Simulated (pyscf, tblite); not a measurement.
Routes from `[OH][Al]` [singlet] + `[H][H]`

Candidate steps break at most two bonds and form at most two. Each was searched with GFN2-xTB (tblite) first. Single points on ωB97X-D3(BJ)/def2-SVP structures (PySCF, gas phase). Energies: ωB97M-D3(BJ)/def2-TZVP, kcal/mol, from the separated reactants, singlet surface; ΔG‡ with ideal gas, 1 atm, RRHO with modes under 100 cm⁻¹ raised to 100, one conformer, R ln 2 for chiral ones without a mode under 150 cm⁻¹.

| products | type | ΔE‡ | ΔE | ΔG‡ 298 K | ΔG‡ 900 K | ν‡ (cm⁻¹) |
|---|---|---|---|---|---|---|
| H₂O + AlH [singlet] | concerted two-bond exchange | 39.8 | +44.0 | – | – | 1330i |
| HO–AlH₂ | insertion | 65.2 | -16.1 | 71.1 | 87.1 | 1671i |

A dash marks a saddle under its separated products, where this table gives no free-energy barrier. Row 1: On the product side the descent ends in an adduct with a Al–O contact, 13.0 kcal/mol under the separated species and 8.5 kcal/mol under the saddle at ωB97X-D3(BJ)/def2-TZVP. 

Candidates for which no direct saddle was found, with how the search ended (this doesn't prove that none exists):
- O=AlH + H₂: search ended on a saddle between other species

Plain bond fissions and candidates not yet searched are not listed, and one of them may be faster. Each barrier is that of the saddle found; lower ones may exist. A restricted solution here is unstable towards spin polarisation, so biradical character is likely and single-reference numbers are less safe.
